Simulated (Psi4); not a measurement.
**USVWN5/cc-pVTZ run of SiH3 (silyl radical)**

Aim: the vertical ionisation energy of SiH3 (silyl radical) at USVWN5/cc-pVTZ, from 2 runs. 

The results are computed with Psi4 1.11.

## 1. The molecule

SiH3: 4 atoms, total charge 0, spin state doublet. As SMILES, `[SiH3]`. Geometry: relaxed at PBE0-D4/def2-TZVP.

Bond lengths: Si1–H2 1.486 Å, Si1–H3 1.486 Å, Si1–H4 1.486 Å. Angles: H2–Si1–H3 111.2°, H2–Si1–H4 111.2°, H3–Si1–H4 111.2°.

## 2. Energy and forces at USVWN5/cc-pVTZ

Input file input.in:

```
memory 1600 mb

molecule m {
  0 2
  Si
  H 1 r2
  H 1 r3 2 a3
  H 1 r4 3 a4 2 d4

  r2 = 1.486044
  r3 = 1.486043
  a3 = 111.24813
  r4 = 1.486043
  a4 = 111.24925
  d4 = -124.63993
  units angstrom
  symmetry c1
  no_reorient
  no_com
}

set globals {
  basis cc-pVTZ
  reference uks
  puream true
  e_convergence 1e-09
  d_convergence 1e-08
  scf_type pk
  dft_radial_points 99
  dft_spherical_points 590
  maxiter 100
}

e, wfn = gradient("scf", dft_functional={"name": "SVWN5", "x_functionals": {"LDA_X": {}}, "c_functionals": {"LDA_C_VWN": {}}}, return_wfn=True)
oeprop(wfn, "MAYER_INDICES", "DIPOLE", "LOWDIN_CHARGES", title="SCF")
```

Run with:

```console
$ psi4 input.in input.out -n 1
```

input.out:

```text
[...]
  Running in c1 symmetry.
[...]
  Nuclear repulsion =   15.603294462605398
[...]
  Multiplicity = 2
[...]
  Nalpha       = 9
  Nbeta        = 8
[...]
    Number of basis functions: 76
[...]
   @UKS iter   1:  -289.96951384032678   -2.22457e-01   4.55665e-03 ADIIS/DIIS
[...]
   @UKS iter   9:  -290.03788883600464   -2.30216e-11   7.25906e-09 DIIS
[...]
   @S^2 Observed:                7.515837521E-01
[...]
    Orbital Energies [Eh]
    ---------------------
    Alpha Occupied:
       1A    -65.147757     2A     -5.035689     3A     -3.479975
       4A     -3.474856     5A     -3.474856     6A     -0.492056
       7A     -0.322560     8A     -0.322559     9A     -0.193505
    Alpha Virtual:
      10A      0.002924    11A      0.002925    12A      0.009660
      13A      0.117187    14A      0.145037    15A      0.145037
      16A      0.160185    17A      0.160185    18A      0.202743
      19A      0.280005    20A      0.280006    21A      0.298497
      22A      0.349517    23A      0.507853    24A      0.507853
      25A      0.592402    26A      0.655033    27A      0.655033
[...]
  @UKS Final Energy:  -290.03788883600464
   => Energetics <=
    Nuclear Repulsion Energy =             15.6032944626053975
    One-Electron Energy =                -433.5648640908507900
    Two-Electron Energy =                 148.6402658086264523
    DFT Exchange-Correlation Energy =     -20.7165850163857215
    Empirical Dispersion Energy =           0.0000000000000000
    VV10 Nonlocal Energy =                  0.0000000000000000
    Total Energy =                       -290.0378888360046403
[...]
  -Total Gradient:
     Atom            X                  Y                   Z
    ------   -----------------  -----------------  -----------------
       1        0.002297056082     0.001204771179     0.000823264588
       2        0.000232799287     0.000122248614    -0.003821944286
       3        0.000232361705    -0.003518045688     0.001499356908
       4       -0.002762331747     0.002190953028     0.001499224482
[...]
 Multipole Moments:
 ------------------------------------------------------------------------------------
     Multipole            Electronic (a.u.)      Nuclear  (a.u.)        Total (a.u.)
 ------------------------------------------------------------------------------------
 L = 1.  Multiply by 2.5417464519 to convert [e a0] to [Debye]
 Dipole X            :         -0.9629821            0.9632563            0.0002741
 Dipole Y            :         -0.5051475            0.5052899            0.0001424
 Dipole Z            :         -0.3455888            0.3456811            0.0000923
 Magnitude           :                                                    0.0003224
[...]
```

It took 8.4 s on 1 thread of Intel Xeon 6975P-C (Granite Rapids), shared host; peak memory 0.59 GiB.

## 3. The singlet cation at the same level

Input file input.in:

```
memory 1600 mb

molecule {
  1 1
  Si
  H 1 R2
  H 1 R3 2 A3
  H 1 R4 3 A4 2 D4

  R2 = 1.486044
  R3 = 1.486043
  A3 = 111.24813
  R4 = 1.486043
  A4 = 111.24925
  D4 = -124.63993
  symmetry c1
}

set {
  basis cc-pVTZ
  puream true
  e_convergence 1e-09
  d_convergence 1e-08
  scf_type pk
  dft_radial_points 99
  dft_spherical_points 590
}

e_tot, wfn = gradient('scf', dft_functional={"name": "SVWN5", "x_functionals": {"LDA_X": {}}, "c_functionals": {"LDA_C_VWN": {}}}, return_wfn=True)
```

Run with:

```console
$ psi4 -i input.in -o input.out -n 1
```

input.out:

```text
[...]
  Running in c1 symmetry.
[...]
  Nuclear repulsion =   15.603294462605398
[...]
  Multiplicity = 1
[...]
  Nalpha       = 8
  Nbeta        = 8
[...]
    Number of basis functions: 76
[...]
   @RKS iter   1:  -289.68301967272794    6.40373e-02   3.08202e-03 DIIS/ADIIS
[...]
   @RKS iter   8:  -289.71086857565234   -1.59616e-10   3.05337e-09 DIIS
[...]
    Orbital Energies [Eh]
    ---------------------
    Doubly Occupied:
       1A    -65.486533     2A     -5.368293     3A     -3.818578
       4A     -3.804130     5A     -3.804130     6A     -0.769419
       7A     -0.588082     8A     -0.588081
[...]
  @RKS Final Energy:  -289.71086857565234
   => Energetics <=
    Nuclear Repulsion Energy =             15.6032944626053975
    One-Electron Energy =                -428.2812362625660398
    Two-Electron Energy =                 143.4164942777375131
    DFT Exchange-Correlation Energy =     -20.4494210534292193
    Empirical Dispersion Energy =           0.0000000000000000
    VV10 Nonlocal Energy =                  0.0000000000000000
    Total Energy =                       -289.7108685756523414
[...]
 Multipole Moments:
 ------------------------------------------------------------------------------------
     Multipole            Electronic (a.u.)      Nuclear  (a.u.)        Total (a.u.)
 ------------------------------------------------------------------------------------
 L = 1.  Multiply by 2.5417464519 to convert [e a0] to [Debye]
 Dipole X            :         -1.1945365            0.9632563           -0.2312802
 Dipole Y            :         -0.6266116            0.5052899           -0.1213218
 Dipole Z            :         -0.4286813            0.3456811           -0.0830002
 Magnitude           :                                                    0.2740411
[...]
  -Total Gradient:
     Atom            X                  Y                   Z
    ------   -----------------  -----------------  -----------------
       1       -0.044455949071    -0.023320044134    -0.015954255841
       2        0.017384704121     0.009119482335    -0.003800151422
       3        0.017384390892    -0.000237062371     0.009877201462
       4        0.009686735783     0.014437551914     0.009877108524
[...]
```

Run time: 6.6 s. Hardware: 1 thread of Intel Xeon 6975P-C (Granite Rapids), shared host; peak memory 0.59 GiB.

## 4. What came out

Level: USVWN5/cc-pVTZ.

| quantity | value |
| --- | --- |
| doublet SiH3: total energy | -290.03789 Eh |
| doublet SiH3: dipole moment | 0.00 D |
| doublet SiH3: HOMO energy (highest over α and β) | -5.27 eV |
| doublet SiH3: LUMO energy (lowest over α and β) | -3.94 eV |
| doublet SiH3: ⟨S²⟩ | 0.752 |
| doublet SiH3: largest force on an atom | 0.197 eV/Å |
| singlet cation: total energy | -289.71087 Eh |
| singlet cation: HOMO energy | -16.00 eV |
| singlet cation: LUMO energy | -12.45 eV |
| singlet cation: HOMO–LUMO gap | 3.55 eV |
| singlet cation: largest force on an atom | 2.709 eV/Å |
| vertical ionisation energy (to the singlet cation) | 8.899 eV |

The vertical ionisation energy comes to 8.90 eV (859 kJ/mol). Only the singlet of the ionised species was computed; a triplet could lie lower.
